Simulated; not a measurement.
# How far each method lies from RCCSDT(Q) for Ge–Si–PH, triplet

Geometry: displaced at random from a stationary point.

```yaml
atoms:
  - { symbol: Ge, position_ang: [0.0646, -0.2947, 2.7269] }
  - { symbol: Si, position_ang: [-0.1003, -0.2609, 0.4440] }
  - { symbol: P, position_ang: [-0.0237, -0.4108, -1.6392] }
  - { symbol: H, position_ang: [0.0594, 0.9664, -1.5318] }
```

Basis cc-pVDZ. Only valence electrons are correlated (noble-gas cores and the filled d shells of p-block atoms frozen), which leaves 14 electrons in 44 orbitals. R marks a restricted (for open shells ROHF) determinant. No spin–orbit coupling is included, and no scalar relativity.

Full CI isn't at hand for all of this; RCCSDT(Q) serves as the reference, and is uncertain by about the last step of the cluster series.

For open shells CISD is restricted-active-space CI with the open shells as a complete middle space.

The UHF ⟨S²⟩ is 2.191. The T1 diagnostic (RCCSD) is 0.0352 and the largest doubles amplitude (RCCSD) is 0.080.

**Question.** From what is known of these methods and the diagnostics, rank them by the size of their error in total energy against RCCSDT(Q) in cc-pVDZ, smallest first (an estimate: the text doesn't fix the numbers).
A. CISD
B. RCCSD
C. RHF
D. RCCSD(T)
E. RCCSDT

**Answer.** E (3.9 kJ/mol), D (9.1 kJ/mol), B (51.5 kJ/mol), A (150.2 kJ/mol), C (837.2 kJ/mol).

All errors are against RCCSDT(Q) in cc-pVDZ. Within each family the higher level lies nearer, as is usual though not guaranteed.

Timing: 106 timed runs behind this (inputs of 4 atoms; 10 unconverged or failed) lasted 4.9 s to 9.1 min of wall time each (median 40 s), on one thread of Intel Xeon at 2.5 GHz. Among them: CCSD(T)/cc-pVDZ (8 runs), 31 s to 2 min each; CCSDT(Q)/cc-pVDZ (12 runs), 98 s to 9.1 min each. Each time covers all that its run computed. The hosts were shared with other jobs. The program was a development build.
